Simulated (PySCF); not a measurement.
## H2Si (SMILES [SiH2]): properties at several levels of theory

**Molecular properties.** Dipole moment: 0.01 D (B3LYP/def2-TZVPD, PySCF) [1]. Dipole moment: 0.08 D (PBE/def2-TZVPD, PySCF) [1]. Dipole moment: 0.14 D (PBE/def2-TZVPD, PySCF) [2]. Dipole moment: 0.17 D (PBE0/def2-TZVPD, PySCF) [2]. Dipole moment: 0.12 D (PBE0/def2-TZVPD, PySCF) [1]. Dipole moment: 0.21 D (ωB97X/def2-TZVPD, PySCF) [2]. Highest occupied level: -6.75 eV (B3LYP/def2-TZVPD, PySCF) [1]. Highest occupied level: -5.86 eV (PBE/def2-TZVPD, PySCF) [2]. Highest occupied level: -5.88 eV (PBE/def2-TZVPD, PySCF) [1]. Highest occupied level: -6.89 eV (PBE0/def2-TZVPD, PySCF) [2]. Highest occupied level: -6.92 eV (PBE0/def2-TZVPD, PySCF) [1]. Highest occupied level: -9.17 eV (ωB97X/def2-TZVPD, PySCF) [2]. Mean static polarisability: 36.5 bohr³ (B3LYP/def2-TZVPD, PySCF) [1]. Mean static polarisability: 36.9 bohr³ (PBE/def2-TZVPD, PySCF) [2]. Mean static polarisability: 37.2 bohr³ (PBE/def2-TZVPD, PySCF) [1]. Mean static polarisability: 36.4 bohr³ (PBE0/def2-TZVPD, PySCF) [1]. Mean static polarisability: 36.1 bohr³ (PBE0/def2-TZVPD, PySCF) [2]. Orbital gap: 3.43 eV (B3LYP/def2-TZVPD, PySCF) [1]. Orbital gap: 1.84 eV (PBE/def2-TZVPD, PySCF) [1]. Orbital gap: 1.82 eV (PBE/def2-TZVPD, PySCF) [2]. Orbital gap: 3.78 eV (PBE0/def2-TZVPD, PySCF) [2]. Orbital gap: 8.24 eV (ωB97X/def2-TZVPD, PySCF) [2].

[1] gas phase, geometry PBE-D3(BJ)/def2-TZVPD. [2] gas phase, geometry r2SCAN-D4/def2-TZVPD.

Read each number with its level of theory.
